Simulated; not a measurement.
**Nudged elastic band run: C2H4O2**

Input file:

```yaml
crystal:
  periodic: [false, false, false]
  atoms:
    - { symbol: C, position_ang: [-0.014397, 0.935975, -0.242762] }
    - { symbol: C, position_ang: [0.292539, -0.480842, 0.179277] }
    - { symbol: O, position_ang: [1.379451, -0.907438, 0.516312] }
    - { symbol: O, position_ang: [-0.822134, -1.261218, 0.146401] }
    - { symbol: H, position_ang: [-0.491366, 0.944039, -1.242796] }
    - { symbol: H, position_ang: [-0.738746, 1.390635, 0.462651] }
    - { symbol: H, position_ang: [0.916187, 1.528268, -0.258194] }
    - { symbol: H, position_ang: [-0.521524, -2.149419, 0.439101] }
basis:
  gaussian: { orbitals: def2-SVP }
hamiltonian:
  xc: pbe
neb:
  order_check: false
  images: 7
  f_tol: 0.03
  max_iterations: 60
  final_atoms:
    - { symbol: C, position_ang: [-0.55283638, 0.90793029, -0.43177457] }
    - { symbol: C, position_ang: [-0.02176897, -0.24228303, 0.03979531] }
    - { symbol: O, position_ang: [1.18783441, -0.37616291, 0.65959049] }
    - { symbol: O, position_ang: [-0.64487445, -1.43837732, -0.04476571] }
    - { symbol: H, position_ang: [-1.53456714, 0.89358252, -0.91852001] }
    - { symbol: H, position_ang: [-0.01652676, 1.86007132, -0.33048983] }
    - { symbol: H, position_ang: [1.62126605, 0.49654935, 0.68743593] }
    - { symbol: H, position_ang: [-0.03851676, -2.10131023, 0.33871839] }
  initial_path:
    images:
      - { positions_ang: [[-0.014397, 0.935975, -0.242762], [0.292539, -0.480842, 0.179277], [1.379451, -0.907438, 0.516312], [-0.822134, -1.261218, 0.146401], [-0.491366, 0.944039, -1.242796], [-0.738746, 1.390635, 0.462651], [0.916187, 1.528268, -0.258194], [-0.521524, -2.149419, 0.439101]] }
      - { positions_ang: [[-0.04099544, 0.96378292, -0.28438228], [0.29327329, -0.4327936, 0.16863604], [1.36858552, -0.81332366, 0.55827858], [-0.78012038, -1.25010677, 0.09878709], [-0.59355921, 0.93812878, -1.22050194], [-0.68062427, 1.45540889, 0.44981582], [0.91818369, 1.26772215, -0.18246082], [-0.4847332, -2.12881872, 0.4118175]] }
      - { positions_ang: [[-0.06759388, 0.99159084, -0.32600256], [0.29400757, -0.3847452, 0.15799508], [1.35772005, -0.71920933, 0.60024517], [-0.73810677, -1.23899553, 0.05117318], [-0.69575242, 0.93221857, -1.19820788], [-0.62250254, 1.52018278, 0.43698064], [0.92018039, 1.00717631, -0.10672764], [-0.4479424, -2.10821844, 0.38453401]] }
      - { positions_ang: [[-0.09419232, 1.01939877, -0.36762284], [0.29474186, -0.3366968, 0.14735412], [1.34685457, -0.62509499, 0.64221175], [-0.69609315, -1.2278843, 0.00355927], [-0.79794563, 0.92630835, -1.17591383], [-0.5643808, 1.58495666, 0.42414546], [0.92217708, 0.74663046, -0.03099446], [-0.4111516, -2.08761816, 0.35725051]] }
      - { positions_ang: [[-0.12079076, 1.04720669, -0.40924311], [0.29547614, -0.28864839, 0.13671316], [1.3359891, -0.53098065, 0.68417834], [-0.65407954, -1.21677307, -0.04405464], [-0.90013884, 0.92039813, -1.15361977], [-0.50625907, 1.64973055, 0.41131028], [0.92417377, 0.48608462, 0.04473873], [-0.3743608, -2.06701788, 0.32996702]] }
      - { positions_ang: [[-0.22880216, 1.01238759, -0.41487598], [0.21616486, -0.27705705, 0.1124837], [1.29895042, -0.49227621, 0.67803138], [-0.65177827, -1.27217413, -0.04423241], [-1.05874591, 0.91369423, -1.09484483], [-0.38382599, 1.70231574, 0.22586025], [1.09844684, 0.4887008, 0.20541303], [-0.29039979, -2.07559097, 0.33215486]] }
      - { positions_ang: [[-0.33681357, 0.97756849, -0.42050884], [0.13685359, -0.26546571, 0.08825423], [1.26191175, -0.45357178, 0.67188442], [-0.64947699, -1.32757519, -0.04441018], [-1.21735299, 0.90699033, -1.03606989], [-0.26139292, 1.75490094, 0.04041023], [1.27271991, 0.49131698, 0.36608733], [-0.20643878, -2.08416405, 0.3343427]] }
      - { positions_ang: [[-0.44482497, 0.94274939, -0.4261417], [0.05754231, -0.25387437, 0.06402477], [1.22487308, -0.41486734, 0.66573745], [-0.64717572, -1.38297626, -0.04458794], [-1.37596007, 0.90028642, -0.97729495], [-0.13895984, 1.80748613, -0.1450398], [1.44699298, 0.49393317, 0.52676163], [-0.12247777, -2.09273714, 0.33653054]] }
      - { positions_ang: [[-0.55283638, 0.90793029, -0.43177457], [-0.02176897, -0.24228303, 0.03979531], [1.18783441, -0.37616291, 0.65959049], [-0.64487445, -1.43837732, -0.04476571], [-1.53456714, 0.89358252, -0.91852001], [-0.01652676, 1.86007132, -0.33048983], [1.62126605, 0.49654935, 0.68743593], [-0.03851676, -2.10131023, 0.33871839]] }
```

Launched with:

```bash
$ dft run input.yaml --threads 1 --pin off --max-ram 2048MiB --backend cpu --events-out ev --progress --plain --runs-dir out
```

Output, in part (warnings, iteration lines, the closing report on the highest movable image, with atoms numbered from 0):

```
NEB end point (image 0): max|allowed force component| = 5.109e-3 eV/Å (the criterion of neb.relax_end_points is 1.000e-2)
NEB end point (image 8): max|allowed force component| = 7.110e-3 eV/Å (the criterion of neb.relax_end_points is 1.000e-2)
NEB iter   1: max|band force component| = 1.212e1 eV/Å  barrier→ = 5.9470 eV  barrier← = 4.6804 eV  Δτ_max = 0.1960 Å  (235 SCF iters)
NEB iter   2: max|band force component| = 5.469e0 eV/Å  barrier→ = 3.9225 eV  barrier← = 2.6559 eV  Δτ_max = 0.1961 Å  (238 SCF iters)
NEB iter   3: max|band force component| = 2.522e0 eV/Å  barrier→ = 2.7752 eV  barrier← = 1.5085 eV  Δτ_max = 0.1592 Å  (242 SCF iters)
NEB iter   4: max|band force component| = 1.693e0 eV/Å  barrier→ = 2.6952 eV  barrier← = 1.4285 eV  Δτ_max = 0.0697 Å  (205 SCF iters)
NEB iter   5: max|band force component| = 6.194e-1 eV/Å  barrier→ = 2.6131 eV  barrier← = 1.3464 eV  Δτ_max = 0.0738 Å  (209 SCF iters)
NEB iter   6: max|band force component| = 1.137e0 eV/Å  barrier→ = 2.6154 eV  barrier← = 1.3488 eV  CI = image 5  Δτ_max = 0.1759 Å  (211 SCF iters)
NEB iter   7: max|band force component| = 8.538e-1 eV/Å  barrier→ = 2.9115 eV  barrier← = 1.6449 eV  CI = image 5  Δτ_max = 0.0800 Å  (222 SCF iters)
NEB iter   8: max|band force component| = 4.270e-1 eV/Å  barrier→ = 2.8751 eV  barrier← = 1.6085 eV  CI = image 5  Δτ_max = 0.0246 Å  (212 SCF iters)
NEB iter   9: max|band force component| = 1.339e-1 eV/Å  barrier→ = 2.8713 eV  barrier← = 1.6046 eV  CI = image 5  Δτ_max = 0.0102 Å  (219 SCF iters)
NEB iter  10: max|band force component| = 4.431e-2 eV/Å  barrier→ = 2.8704 eV  barrier← = 1.6038 eV  CI = image 5  Δτ_max = 0.0263 Å  (203 SCF iters)
NEB iter  11: max|band force component| = 1.141e-1 eV/Å  barrier→ = 2.8703 eV  barrier← = 1.6037 eV  CI = image 5  Δτ_max = 0.0092 Å  (200 SCF iters)
NEB iter  12: max|band force component| = 4.543e-2 eV/Å  barrier→ = 2.8703 eV  barrier← = 1.6037 eV  CI = image 5  Δτ_max = 0.0025 Å  (171 SCF iters)
NEB iter  13: max|band force component| = 7.368e-3 eV/Å  barrier→ = 2.8703 eV  barrier← = 1.6037 eV  CI = image 5  Δτ_max = 0.0000 Å  (350 SCF iters)
Total energy: -6219.28646993 eV, -228.5545621863 hartree
Atom 0 at    -0.247175     0.935481    -0.400340 Å, force     0.000714     0.000779     0.001344 eV/Å
Atom 1 at     0.017061    -0.349299     0.147672 Å, force    -0.002796     0.000269     0.000091 eV/Å
Atom 2 at     1.194701    -0.406213     0.696936 Å, force     0.002535    -0.001631     0.000772 eV/Å
Atom 3 at    -0.732528    -1.439289     0.049554 Å, force     0.000414     0.000727    -0.001037 eV/Å
Atom 4 at    -0.979184     1.068558    -1.212836 Å, force    -0.000136    -0.000317    -0.000777 eV/Å
Atom 5 at    -0.267715     1.730183     0.367575 Å, force     0.000043    -0.000711    -0.000458 eV/Å
Atom 6 at     1.198853     0.661688     0.015604 Å, force    -0.000896     0.001024    -0.000671 eV/Å
Atom 7 at    -0.184002    -2.201109     0.335827 Å, force     0.000123    -0.000140     0.000735 eV/Å
Dipole moment:    -0.083198    -0.276845     0.048020 e Å
```

The forces met the threshold. Neighbouring images differ by up to 1.3 eV, so the band resolves the path poorly. A vibrational analysis at the climbing image gives one clearly imaginary mode, 1887i cm⁻¹: a first-order saddle point. The orbitals stay closed-shell, which can raise the energy where a bond breaks towards radicals; this wasn't checked here.

Final band (atoms are numbered from 1 in the order of the input):

| image | path coordinate (Å) | energy (eV) | C1–H7 (Å) | O3–H7 (Å) |
| --- | --- | --- | --- | --- |
| 0 | 0.00 | 0.00 | 1.10 | 2.60 |
| 1 | 0.42 | 0.00 | 1.10 | 2.62 |
| 2 | 0.83 | 0.02 | 1.10 | 2.61 |
| 3 | 1.25 | 0.34 | 1.11 | 2.19 |
| 4 | 1.67 | 1.55 | 1.21 | 1.71 |
| 5 | 2.09 | 2.87 | 1.53 | 1.27 |
| 6 | 2.57 | 1.90 | 2.00 | 1.00 |
| 7 | 3.06 | 1.37 | 2.34 | 0.98 |
| 8 | 3.54 | 1.27 | 2.48 | 0.97 |

Time of the run: 2.6 min on 1 thread of Arm Neoverse V2 (shared host), peak memory 0.13 GiB.
